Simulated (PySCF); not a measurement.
# C3H5OS− (SMILES OC/C=C\[S-]) at 6 levels

Aim: a comparison of 6 runs (HF/STO-3G, B3LYP/6-31G*, B3LYP/def2-SVP, PBE0/def2-SVP, PBE/6-311+G**, CCSD/6-31G) of C3H5OS−. Input form: a Python script.

Program for the calculation: PySCF 2.14.0.

## Step 1: Starting point

The species is C3H5OS− (10 atoms), meant as a singlet with charge -1. As SMILES, `OC/C=C\[S-]`. The coordinates come from a GFN2-xTB relaxation. This is one conformer, not always the lowest.

Bond lengths: O1–C2 1.405 Å, C2–C3 1.503 Å, C3–C4 1.342 Å, C4–S5 1.716 Å, O1–H6 0.994 Å, C2–H7 1.102 Å, C2–H8 1.115 Å, C3–H9 1.086 Å, C4–H10 1.092 Å. Some angles: O1–C2–C3 114.5°, C2–C3–C4 125.0°, C3–C4–S5 127.8°, O1–C2–H7 106.9°, O1–C2–H8 109.1°, C3–C2–H7 109.8°, C3–C2–H8 109.5°, C2–O1–H6 104.1°, C2–C3–H9 115.6°, C4–C3–H9 119.4°.

## Step 2: Energy and forces at HF/STO-3G (run 1)

Contents of job.py:

```python
from pyscf import gto, scf

system = gto.M(
    atom='''
O     -2.881114    -1.545361    -0.363772
C     -0.635817    -1.729836     1.041012
C      0.993977     0.595302     0.968485
C      1.251660     2.127832    -1.036515
S     -0.191599     1.874060    -3.928495
H     -2.398119    -0.523813    -1.863742
H     -1.184972    -2.145690     3.005515
H      0.471581    -3.386408     0.356894
H      2.058460     0.985700     2.679707
H      2.515925     3.748196    -0.859069
''',
    max_memory=1860,
    charge=-1,
    verbose=4,
    spin=0,
    basis='sto-3g',
    unit='bohr',
)

mf = scf.RHF(system)
mf.conv_tol = 1e-10
mf.kernel()
if not mf.converged:
    mf = mf.newton().run(mf.mo_coeff, mf.mo_occ)

e_final = mf.e_tot
print('E(%s) = %.9f' % ('HF', e_final))
grad = mf.nuc_grad_method().kernel()
dip = mf.dip_moment()
pop, q = mf.mulliken_pop()
```

Started as:

```sh
$ OMP_NUM_THREADS=1 python job.py
```

The log of the run:

```text
PySCF version 2.14.0

[... 66 lines left out ...]
converged SCF energy = -581.938771971559
[... 13 lines left out ...]
WARN: System has nonzero charge -1; the dipole moment is origin-dependent.
[... 2 lines left out ...]
Dipole moment(X, Y, Z, Debye):  1.40137, -2.04892,  4.86827
[... 6 lines left out ...]
pop of  1 C 1s            1.99227
pop of  1 C 2s            1.16642
pop of  1 C 2px           0.89238
pop of  1 C 2py           1.00021
pop of  1 C 2pz           0.93827
pop of  2 C 1s            1.99256
pop of  2 C 2s            1.11110
pop of  2 C 2px           1.10263
pop of  2 C 2py           1.01355
pop of  2 C 2pz           0.96313
pop of  3 C 1s            1.99330
pop of  3 C 2s            1.22941
pop of  3 C 2px           0.95695
pop of  3 C 2py           0.94492
pop of  3 C 2pz           1.04726
pop of  4 S 1s            1.99994
pop of  4 S 2s            1.99757
pop of  4 S 3s            1.89397
pop of  4 S 2px           1.99209
pop of  4 S 2py           1.99724
pop of  4 S 2pz           1.98036
pop of  4 S 3px           1.61964
pop of  4 S 3py           1.87115
pop of  4 S 3pz           1.08282
pop of  5 H 1s            0.80063
pop of  6 H 1s            0.99544
pop of  7 H 1s            1.00545
pop of  8 H 1s            1.02417
pop of  9 H 1s            1.01519
 ** Mulliken atomic charges  **
charge of    0O =     -0.37999
charge of    1C =      0.01045
charge of    2C =     -0.18297
charge of    3C =     -0.17185
charge of    4S =     -0.43478
charge of    5H =      0.19937
charge of    6H =      0.00456
charge of    7H =     -0.00545
charge of    8H =     -0.02417
charge of    9H =     -0.01519
```

Run time: 1.9 s. Hardware: 1 thread of Arm Neoverse V1, shared host; peak memory 0.12 GiB.

## Step 3: Energy and gradient at B3LYP/6-31G(d) (Cartesian functions) (run 2)

Contents of job.py:

```python
import pyscf.grad
from pyscf import gto, dft

mol = gto.M(
    atom='''
O       -1.524620      -0.817770      -0.192500
C       -0.336460      -0.915390       0.550880
C        0.525990       0.315020       0.512500
C        0.662350       1.126000      -0.548500
S       -0.101390       0.991710      -2.078870
H       -1.269030      -0.277190      -0.986250
H       -0.627060      -1.135450       1.590450
H        0.249550      -1.792010       0.188860
H        1.089290       0.521610       1.418040
H        1.331370       1.983460      -0.454600
''',
    basis='6-31g*',
    cart=True,
    verbose=3,
    charge=-1,
    max_memory=1860,
)

mf = dft.RKS(mol, xc='b3lyp')
mf.conv_tol = 1e-10
mf.grids.level = 5
mf.kernel()
if not mf.converged:
    mf = mf.newton().run(mf.mo_coeff, mf.mo_occ)

etot = mf.e_tot
print('Final energy', etot)
grad = mf.Gradients().kernel()
mf.analyze()
```

Started as:

```sh
$ OMP_NUM_THREADS=1 python job.py
```

The log of the run:

```text
converged SCF energy = -590.744805719376
[... 10 lines left out ...]
MO #1   energy= -88.6120978055268  occ= 2
[... 7 lines left out ...]
MO #9   energy= -5.6325974558303   occ= 2
[... 7 lines left out ...]
MO #17  energy= -0.240258651561446 occ= 2
[... 7 lines left out ...]
MO #25  energy= 0.211063700340818  occ= 0
[... 7 lines left out ...]
MO #33  energy= 0.467416948876434  occ= 0
[... 7 lines left out ...]
MO #41  energy= 0.754011190136957  occ= 0
[... 7 lines left out ...]
MO #49  energy= 1.02313012959654   occ= 0
[... 7 lines left out ...]
MO #57  energy= 1.24191471798062   occ= 0
[... 7 lines left out ...]
MO #65  energy= 1.65861655615582   occ= 0
[... 7 lines left out ...]
MO #73  energy= 2.24042544851069   occ= 0
[... 7 lines left out ...]
MO #81  energy= 2.71152558361146   occ= 0
[... 7 lines left out ...]
MO #89  energy= 4.6288441818028    occ= 0
[... 12 lines left out ...]
WARN: System has nonzero charge -1; the dipole moment is origin-dependent.
Location of origin: [0. 0. 0.]

Dipole moment(X, Y, Z, Debye):  2.06956, -2.09184,  6.20616
```

It took 43 s on 1 thread of Arm Neoverse V1, shared host; peak memory 0.87 GiB.

## Step 4: Energy and forces at B3LYP/def2-SVP (run 3)

Contents of job.py:

```python
from pyscf import gto, dft

system = gto.M(
    atom='''
O   -1.524620  -0.817770  -0.192500
C   -0.336460  -0.915390   0.550880
C    0.525990   0.315020   0.512500
C    0.662350   1.126000  -0.548500
S   -0.101390   0.991710  -2.078870
H   -1.269030  -0.277190  -0.986250
H   -0.627060  -1.135450   1.590450
H    0.249550  -1.792010   0.188860
H    1.089290   0.521610   1.418040
H    1.331370   1.983460  -0.454600
''',
    basis='def2-svp',
    spin=0,
    max_memory=1860,
    charge=-1,
    verbose=4,
)

mf = dft.RKS(system, xc='b3lyp')
mf.grids.level = 5
mf.conv_tol = 1e-10
mf.kernel()
if not mf.converged:
    mf = mf.newton().run(mf.mo_coeff, mf.mo_occ)

e_final = mf.e_tot
print(f'total energy: {e_final:.8f} hartree')
grad = mf.nuc_grad_method().kernel()
dip = mf.dip_moment()
pop, q = mf.mulliken_pop()
```

Started as:

```sh
$ OMP_NUM_THREADS=1 python job.py
```

The log of the run:

```text
PySCF version 2.14.0

[... 82 lines left out ...]
converged SCF energy = -590.498555863322
total energy: -590.49855586 hartree
[... 13 lines left out ...]
WARN: System has nonzero charge -1; the dipole moment is origin-dependent.
[... 2 lines left out ...]
Dipole moment(X, Y, Z, Debye):  1.89584, -1.86570,  5.39268
[... 71 lines left out ...]
pop of  4 S 3dyz          0.00812
pop of  4 S 3dz^2         0.01895
pop of  4 S 3dxz          0.01784
pop of  4 S 3dx2-y2       0.00222
pop of  5 H 1s            0.64413
pop of  5 H 2s            0.16021
pop of  5 H 2px           0.01512
pop of  5 H 2py           0.02515
pop of  5 H 2pz           0.03199
pop of  6 H 1s            0.77807
pop of  6 H 2s            0.28194
pop of  6 H 2px           0.00365
pop of  6 H 2py           0.00515
pop of  6 H 2pz           0.01164
pop of  7 H 1s            0.76862
pop of  7 H 2s            0.28542
pop of  7 H 2px           0.00575
pop of  7 H 2py           0.00954
pop of  7 H 2pz           0.00505
pop of  8 H 1s            0.76899
pop of  8 H 2s            0.30750
pop of  8 H 2px           0.00789
pop of  8 H 2py           0.00496
pop of  8 H 2pz           0.01088
pop of  9 H 1s            0.76620
pop of  9 H 2s            0.26906
pop of  9 H 2px           0.00785
pop of  9 H 2py           0.01037
pop of  9 H 2pz           0.00398
 ** Mulliken atomic charges  **
charge of    0O =     -0.37467
charge of    1C =      0.31363
charge of    2C =     -0.15749
charge of    3C =     -0.04503
charge of    4S =     -0.54733
charge of    5H =      0.12339
charge of    6H =     -0.08044
charge of    7H =     -0.07438
charge of    8H =     -0.10022
charge of    9H =     -0.05746
```

It took 47 s on 1 thread of Arm Neoverse V1, shared host; peak memory 0.98 GiB.

Runs 4 to 5 aren't shown in full; the table further down has their settings and results.

## Step 5: The energy at CCSD/6-31G (run 6)

Contents of calc.py:

```python
from pyscf import gto, scf, cc

mol = gto.Mole()
mol.atom = '''
O       -1.524620      -0.817770      -0.192500
C       -0.336460      -0.915390       0.550880
C        0.525990       0.315020       0.512500
C        0.662350       1.126000      -0.548500
S       -0.101390       0.991710      -2.078870
H       -1.269030      -0.277190      -0.986250
H       -0.627060      -1.135450       1.590450
H        0.249550      -1.792010       0.188860
H        1.089290       0.521610       1.418040
H        1.331370       1.983460      -0.454600
'''
mol.charge = -1
mol.verbose = 3
mol.max_memory = 1860
mol.basis = '6-31g'
mol.build()

myscf = scf.RHF(mol)
myscf.conv_tol = 1e-10
myscf.kernel()
if not myscf.converged:
    myscf = myscf.newton().run(myscf.mo_coeff, myscf.mo_occ)

mycc = cc.CCSD(myscf, frozen=9)
mycc.kernel()
e_tot = mycc.e_tot
print('Final energy', e_tot)
myscf.analyze()
```

Started as:

```sh
$ OMP_NUM_THREADS=1 python calc.py
```

The log of the run:

```text
converged SCF energy = -588.76596562393
E(CCSD) = -589.2483503459715  E_corr = -0.4823847220414628
Final energy -589.2483503459715
**** MO energy ****
MO #1   energy= -91.6721222141159  occ= 2
MO #2   energy= -20.3591816618747  occ= 2
MO #3   energy= -11.1161861629083  occ= 2
MO #4   energy= -11.083916666849   occ= 2
MO #5   energy= -11.0477864744877  occ= 2
MO #6   energy= -8.69102448812565  occ= 2
MO #7   energy= -6.3739180670882   occ= 2
MO #8   energy= -6.37032819710752  occ= 2
MO #9   energy= -6.369778348956    occ= 2
MO #10  energy= -1.17848481424083  occ= 2
MO #11  energy= -0.897151179521547 occ= 2
MO #12  energy= -0.782398186954698 occ= 2
MO #13  energy= -0.675498949768329 occ= 2
MO #14  energy= -0.559786096881376 occ= 2
MO #15  energy= -0.487873254632205 occ= 2
MO #16  energy= -0.462345265519871 occ= 2
MO #17  energy= -0.421494030550069 occ= 2
MO #18  energy= -0.386782242873378 occ= 2
MO #19  energy= -0.331407206994628 occ= 2
MO #20  energy= -0.273910135116087 occ= 2
MO #21  energy= -0.249716023804065 occ= 2
MO #22  energy= -0.233889476180293 occ= 2
MO #23  energy= -0.121881306653798 occ= 2
MO #24  energy= -0.0910828116046352 occ= 2
MO #25  energy= 0.349080267425341  occ= 0
MO #26  energy= 0.394525838821977  occ= 0
MO #27  energy= 0.428909976448863  occ= 0
MO #28  energy= 0.440234912095978  occ= 0
MO #29  energy= 0.478938475030824  occ= 0
MO #30  energy= 0.502082126846247  occ= 0
MO #31  energy= 0.51124290659052   occ= 0
MO #32  energy= 0.593095615528321  occ= 0
MO #33  energy= 0.634377303605888  occ= 0
MO #34  energy= 0.714897276566875  occ= 0
MO #35  energy= 0.756172846158593  occ= 0
MO #36  energy= 0.777997208479216  occ= 0
MO #37  energy= 0.825472273410182  occ= 0
MO #38  energy= 0.858073466668775  occ= 0
MO #39  energy= 0.935604403895415  occ= 0
MO #40  energy= 0.976435089426667  occ= 0
MO #41  energy= 1.00419971644167   occ= 0
MO #42  energy= 1.01296979082428   occ= 0
MO #43  energy= 1.04787313677736   occ= 0
MO #44  energy= 1.10491727889528   occ= 0
MO #45  energy= 1.17341030064656   occ= 0
MO #46  energy= 1.21911776102085   occ= 0
MO #47  energy= 1.28558480629046   occ= 0
MO #48  energy= 1.32834652073322   occ= 0
MO #49  energy= 1.33218355520031   occ= 0
MO #50  energy= 1.34536357153489   occ= 0
MO #51  energy= 1.37086900302808   occ= 0
MO #52  energy= 1.38408244878807   occ= 0
MO #53  energy= 1.56056306661541   occ= 0
MO #54  energy= 1.5692618538837    occ= 0
MO #55  energy= 1.57843732049731   occ= 0
MO #56  energy= 1.65847476396783   occ= 0
MO #57  energy= 1.76491492339066   occ= 0
MO #58  energy= 1.79815937448595   occ= 0
MO #59  energy= 2.30782826707041   occ= 0
 ** Mulliken atomic charges  **
charge of    0O =     -0.61128
charge of    1C =      0.05156
charge of    2C =     -0.23900
charge of    3C =     -0.15118
charge of    4S =     -0.63718
charge of    5H =      0.31706
charge of    6H =      0.06907
charge of    7H =      0.05623
charge of    8H =      0.06480
charge of    9H =      0.07993

WARN: System has nonzero charge -1; the dipole moment is origin-dependent.
Location of origin: [0. 0. 0.]

Dipole moment(X, Y, Z, Debye):  2.83191, -2.11492,  6.92745
```

It took 5.7 s on 1 thread of Arm Neoverse V1, shared host; peak memory 0.19 GiB.

## Step 6: All runs side by side

| run | level | Cartesian functions | integration grid | energy (Eh) | HOMO energy (eV) | LUMO energy (eV) | HOMO–LUMO gap (eV) | wall time |
| --- | --- | --- | --- | --- | --- | --- | --- | --- |
| 1 | HF/STO-3G | no | – | -581.938772 | 2.43 | 15.28 | 12.85 | 1.9 s |
| 2 | B3LYP/6-31G* (Cartesian functions) | yes | 5 | -590.744806 | 0.24 | 5.74 | 5.50 | 43 s |
| 3 | B3LYP/def2-SVP | no | 5 | -590.498556 | 0.36 | 5.65 | 5.29 | 47 s |
| 4 | PBE0/def2-SVP | no | 5 | -590.124973 | 0.07 | 5.78 | 5.71 | 45 s |
| 5 | PBE/6-311+G** | no | 5 | -590.430495 | 0.34 | 3.21 | 2.87 | 93 s |
| 6 | CCSD/6-31G | no | – | -589.248350 | -2.48 | 9.50 | 11.98 | 5.7 s |

## Step 7: Outcome

| quantity | value |
| --- | --- |
| run 6: total energy | -589.24835 Eh |
| run 6: HOMO energy (Hartree–Fock orbitals) | -2.48 eV |
| run 6: LUMO energy (Hartree–Fock orbitals) | 9.50 eV |
| run 6: HOMO–LUMO gap (to an unbound level, set by the basis) | 11.98 eV |
| run 6: correlation energy (9 core orbitals frozen) | -482.4 mEh |
| run 6: T1 diagnostic | 0.012 |

**Reading.** Over runs 1, 2, 3, 4, 5 the HOMO–LUMO gap runs from 2.87 eV (PBE/6-311+G**) to 12.85 eV (HF/STO-3G). The two ends differ in method and basis. The empty levels of an anion lie above zero and hang on the basis. Totals of different functionals can't be ranked against each other. In runs 1, 2, 3, 4, 5 the HOMO lies above zero, so the outermost electron may be held by the basis alone. In run 1 the basis is minimal, so the values are rough. All runs together took 3.9 min, the longest 93 s.
